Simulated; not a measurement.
The first iterations of a band of H2 + H6Si2 (10 atoms, charge 0, multiplicity 1).

Computed with RKS B3LYP-D4/def2-SVP.

| Property | Result |
| --- | --- |
| movable images | 7 |
| climbing image | yes |
| spring | 5.0 eV/Å² |
| optimiser | quadratic models (default) |
| start path | through a guess of the saddle point |
| force threshold | 0.05 eV/Å |
| iteration limit | 60 |
| end points | relaxed |

Initial state:

```xyz
10
Properties=species:S:1:pos:R:3
Si 0.429 -0.159 0.089
Si 0.324 -0.122 2.439
H -0.989 -0.643 2.921
H 1.410 -0.973 3.011
H 0.498 1.274 2.941
H 1.801 0.213 -0.369
H -0.545 0.807 -0.500
H 0.112 -1.527 -0.420
H -3.029 0.768 0.800
H -3.145 0.362 1.432
```

Final state:

```xyz
10
Properties=species:S:1:pos:R:3
Si -0.403 0.205 -0.768
Si -0.223 -0.205 3.238
H -0.650 -0.616 4.605
H 0.791 -1.167 2.721
H 0.364 1.163 3.286
H 0.526 0.845 0.207
H 0.048 0.518 -2.156
H -0.397 -1.271 -0.562
H -1.781 0.733 -0.561
H -1.407 -0.205 2.334
```

| iteration | highest image above the first end (eV) | largest band force component (eV/Å) |
| --- | --- | --- |
| 1 | 6.434 | 8.783 |
| 2 | 3.875 | 3.958 |
| 3 | 2.299 | 1.059 |
| 4 | 2.834 | 0.869 |
| 5 | 3.351 | 0.802 |
| 6 | 3.591 | 0.888 |
| 7 | 3.402 | 0.764 |

Question: Does the band converge within its limit, and where does its top end?

Answer: The forces met the threshold. It ended after 21 iterations with the highest image 3.045 eV above the first end. Neighbouring images differ by up to 2.6 eV, so the band resolves the path poorly. A vibrational analysis at the climbing image gives one clearly imaginary mode, 1697i cm⁻¹: a first-order saddle point. The orbitals stay closed-shell, which can raise the energy where a bond breaks towards radicals; this wasn't checked here.

Run time: 2.7 min on 1 thread of Intel(R) Xeon(R) 6975P-C (Granite Rapids), on a shared host, peak memory 0.18 GiB.
